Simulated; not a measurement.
One change: `N#CC1C=CCC1` becomes `CC1C=CCC1`.

PBE0-D4/def2-TZVP geometries, multiplicity 1.

```
                               property  `N#CC1C=CCC1`
    HOMO–LUMO gap (PBE/def2-TZVPP) / eV           5.32
    LUMO energy (B3LYP/def2-TZVPP) / eV          -0.46
HOMO–LUMO gap (ωB97M-V/def2-TZVPP) / eV          11.87
  LUMO energy (ωB97M-V/def2-TZVPP) / eV           1.91
      LUMO energy (PBE/def2-TZVPP) / eV          -1.26
     LUMO energy (PBE0/def2-TZVPP) / eV          -0.23
```

Task: Give the same properties after the change, and the shifts. (Estimate.)

Result: The calculation gave: 
| property | `CC1C=CCC1` | shift |
| --- | --- | --- |
| HOMO–LUMO gap (PBE/def2-TZVPP) / eV | 5.28 | -0.04 |
| LUMO energy (B3LYP/def2-TZVPP) / eV | 0.29 | 0.75 |
| HOMO–LUMO gap (ωB97M-V/def2-TZVPP) / eV | 11.53 | -0.34 |
| LUMO energy (ωB97M-V/def2-TZVPP) / eV | 2.45 | 0.54 |
| LUMO energy (PBE/def2-TZVPP) / eV | -0.48 | 0.78 |
| LUMO energy (PBE0/def2-TZVPP) / eV | 0.55 | 0.78 |

With PBE0 the HOMO rises by 0.87 eV and the LUMO rises by 0.78 eV, so the gap narrows by about 0.09 eV. PBE moves the HOMO by 0.83 eV and ωB97M-V by 0.88 eV. The zero-point energy changes by 76.1 kJ/mol with +6 modes.

B3LYP here is the variant with VWN-RPA as its local correlation; programs differ in this.

Positive LUMOs are unbound, so they and the gaps depend on the basis.

Wall-clock times of runs on species here (14 to 16 atoms): PBE0-D4/def2-TZVPP single point (2 runs), 3.2 to 4.1 s each; B97M-V/def2-TZVPP single point (2 runs), 5.5 to 6 s each; PBE0-D4/def2-TZVP relaxation (2 runs), 10 to 41 s each; PBE0-D4/def2-TZVP vibrational analysis (2 runs), 1.7 to 1.8 min each. They ran on one NVIDIA H100 GPU, with 2 threads of AMD EPYC 7R13. The hosts and some GPUs were shared, and the program was a development build.
